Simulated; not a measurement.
Born–Oppenheimer molecular dynamics of CHF3 + H2O (8 atoms, charge 0, multiplicity 1). It starts from a relaxed structure.

Theory: RKS PBE-D4/6-31G.

| Quantity | Value |
| --- | --- |
| ensemble | NVE (velocity Verlet) |
| time step | 0.5 fs |
| steps asked | 300 |
| starting velocities drawn for | 1000 K |
| seed | 676314 |

Frames 10 fs apart, positions in Å, forces in eV/Å.

Velocities at 15.0 fs (Å/ps):

```
O 4.61 0.46 5.50
H -12.24 -0.67 46.52
H 14.31 -6.92 6.88
F -0.76 1.68 -9.96
C -1.75 11.95 0.76
F -3.58 -9.16 -1.37
F 1.32 -0.31 1.97
H 2.72 4.90 26.49
```

```xyz
8
Properties=species:S:1:pos:R:3:forces:R:3 time_fs=15.0 energy_less_start_eV=0.265 T=661
O 0.409 0.118 -1.546 0.13 -1.54 0.66
H 0.053 0.311 -2.417 -0.35 0.41 -1.17
H 0.188 -0.853 -1.350 0.31 1.13 -0.05
F 0.851 0.035 1.974 0.28 -0.31 0.10
C -0.196 0.126 1.066 0.98 1.48 -1.07
F -0.490 -1.224 0.643 -0.34 0.95 0.47
F -1.233 0.753 1.768 -0.41 -0.79 -0.32
H 0.105 0.759 0.131 -0.60 -1.33 1.39
8
Properties=species:S:1:pos:R:3:forces:R:3 time_fs=25.0 energy_less_start_eV=0.564 T=279
O 0.460 0.116 -1.494 1.48 -1.70 1.53
H -0.105 0.356 -2.204 -1.40 0.44 -1.92
H 0.337 -0.864 -1.249 -0.01 1.30 -0.27
F 0.861 0.045 1.888 1.17 -0.11 1.09
C -0.204 0.203 1.083 0.18 -0.74 -3.12
F -0.529 -1.267 0.643 0.07 2.26 0.57
F -1.237 0.737 1.785 -0.89 -0.14 0.40
H 0.060 0.778 0.082 -0.60 -1.30 1.71
8
Properties=species:S:1:pos:R:3:forces:R:3 time_fs=35.0 energy_less_start_eV=0.404 T=484
O 0.518 0.117 -1.476 1.21 -1.77 0.79
H -0.203 0.277 -2.066 -1.50 0.61 -1.68
H 0.378 -0.843 -1.166 0.44 0.97 -0.24
F 0.912 0.053 1.840 -0.35 0.12 -0.21
C -0.233 0.146 1.041 -0.13 1.01 -0.96
F -0.567 -1.205 0.671 -0.14 0.31 0.33
F -1.272 0.709 1.809 0.35 -0.58 -0.18
H -0.081 0.696 0.013 0.13 -0.67 2.14
8
Properties=species:S:1:pos:R:3:forces:R:3 time_fs=45.0 energy_less_start_eV=0.397 T=491
O 0.569 0.105 -1.502 1.33 -0.47 0.64
H -0.174 0.237 -2.087 -1.14 0.06 -1.02
H 0.547 -0.820 -1.142 -0.03 0.29 -0.34
F 0.951 0.065 1.788 -0.63 -0.40 0.37
C -0.272 0.107 1.058 1.83 4.28 -0.24
F -0.614 -1.134 0.709 -0.52 -2.20 -0.70
F -1.295 0.656 1.825 -0.12 -0.20 0.55
H -0.016 0.823 0.200 -0.72 -1.36 0.74
8
Properties=species:S:1:pos:R:3:forces:R:3 time_fs=55.0 energy_less_start_eV=0.387 T=503
O 0.628 0.094 -1.554 -0.20 0.26 -0.41
H -0.110 0.096 -2.205 -0.09 0.29 -0.24
H 0.699 -0.842 -1.289 0.25 -0.57 0.45
F 0.961 0.066 1.752 0.09 0.41 0.79
C -0.236 0.233 1.120 -1.50 -1.91 -2.99
F -0.676 -1.138 0.724 0.91 0.68 -0.05
F -1.319 0.599 1.868 0.17 1.03 1.29
H -0.164 0.777 0.129 0.38 -0.19 1.17
8
Properties=species:S:1:pos:R:3:forces:R:3 time_fs=65.0 energy_less_start_eV=0.265 T=660
O 0.679 0.073 -1.621 -0.84 1.88 -1.02
H 0.021 0.041 -2.372 0.49 -0.10 0.52
H 0.889 -0.809 -1.344 0.33 -1.77 0.46
F 0.963 0.082 1.747 -1.00 0.13 -0.12
C -0.284 0.212 1.070 -0.24 -0.82 0.97
F -0.700 -1.116 0.731 0.72 0.78 -0.58
F -1.330 0.586 1.961 1.10 0.51 -0.44
H -0.100 0.901 0.215 -0.55 -0.61 0.21
8
Properties=species:S:1:pos:R:3:forces:R:3 time_fs=75.0 energy_less_start_eV=0.282 T=641
O 0.729 0.060 -1.688 -1.62 1.73 -1.91
H 0.194 -0.098 -2.541 0.64 0.45 1.07
H 1.026 -0.796 -1.435 0.94 -2.17 0.89
F 0.921 0.106 1.740 -0.80 -0.13 -0.37
C -0.357 0.138 1.096 0.97 2.65 1.13
F -0.695 -1.081 0.709 -0.55 -2.73 -0.54
F -1.294 0.598 2.042 0.18 -0.16 -0.05
H -0.328 0.798 0.237 0.24 0.36 -0.22
8
Properties=species:S:1:pos:R:3:forces:R:3 time_fs=85.0 energy_less_start_eV=0.334 T=573
O 0.773 0.038 -1.760 -1.54 1.85 -1.74
H 0.373 -0.138 -2.675 0.53 0.12 1.22
H 1.198 -0.743 -1.449 0.92 -1.92 0.67
F 0.850 0.124 1.722 1.32 -0.03 0.45
C -0.378 0.210 1.161 -0.49 -2.38 -0.77
F -0.705 -1.138 0.669 0.05 1.12 0.84
F -1.251 0.607 2.125 -0.91 0.03 0.60
H -0.413 0.803 0.294 0.12 1.20 -1.28
8
Properties=species:S:1:pos:R:3:forces:R:3 time_fs=95.0 energy_less_start_eV=0.476 T=390
O 0.815 0.025 -1.825 -0.61 0.35 -1.02
H 0.566 -0.228 -2.764 0.10 0.32 0.75
H 1.321 -0.722 -1.476 0.44 -0.62 0.45
F 0.830 0.139 1.717 0.48 -0.18 -0.45
C -0.423 0.214 1.109 0.25 -2.83 3.55
F -0.716 -1.153 0.664 -0.07 2.29 0.51
F -1.244 0.613 2.224 -0.16 -0.64 -1.52
H -0.397 0.939 0.374 -0.43 1.31 -2.27
8
Properties=species:S:1:pos:R:3:forces:R:3 time_fs=105.0 energy_less_start_eV=0.454 T=418
O 0.857 0.011 -1.886 0.11 -0.06 0.52
H 0.702 -0.266 -2.815 0.02 -0.12 -0.06
H 1.413 -0.676 -1.435 -0.21 0.21 -0.28
F 0.840 0.146 1.695 -0.15 0.12 -0.78
C -0.459 0.163 1.137 0.77 -0.01 3.29
F -0.733 -1.081 0.688 -0.63 -1.89 0.29
F -1.249 0.588 2.261 -0.03 -0.67 -1.15
H -0.618 0.748 0.307 0.12 2.41 -1.82
8
Properties=species:S:1:pos:R:3:forces:R:3 time_fs=115.0 energy_less_start_eV=0.341 T=564
O 0.895 0.002 -1.937 0.96 -0.52 1.94
H 0.833 -0.330 -2.838 -0.14 -0.37 -1.09
H 1.502 -0.647 -1.431 -0.89 0.94 -0.67
F 0.851 0.156 1.643 0.79 -0.12 0.52
C -0.462 0.212 1.222 0.81 -1.37 -0.60
F -0.777 -1.067 0.727 -0.20 0.20 0.19
F -1.264 0.532 2.254 -1.03 0.06 1.44
H -0.528 0.938 0.475 -0.30 1.19 -1.74
8
Properties=species:S:1:pos:R:3:forces:R:3 time_fs=125.0 energy_less_start_eV=0.440 T=437
O 0.934 -0.007 -1.979 1.13 -0.26 2.84
H 0.912 -0.381 -2.854 -0.04 -0.72 -1.52
H 1.556 -0.595 -1.399 -1.16 1.03 -1.13
F 0.893 0.161 1.609 -0.23 0.17 0.16
C -0.433 0.274 1.194 -0.84 -2.50 1.41
F -0.829 -1.055 0.773 0.58 1.48 -0.41
F -1.313 0.476 2.294 0.89 0.52 -0.46
H -0.507 1.067 0.478 -0.33 0.29 -0.89
```

Of the whole run (150 fs, mean temperature of the second half 461 K): The conserved energy stayed within 0.6 meV per atom of its start (net change 0.076 meV per atom), so the integration is sound. The temperature averaged 0.46 of the 1000 K drawn at the start: a run that starts near a minimum puts about half its kinetic energy into the potential. A run of 0.15 ps of so small a system gives no equilibrium averages. Limits of this set-up: no polarisation functions.

Time of the run: 6.8 min on 1 thread of Arm Neoverse V2, on a shared host, peak memory 0.094 GiB.
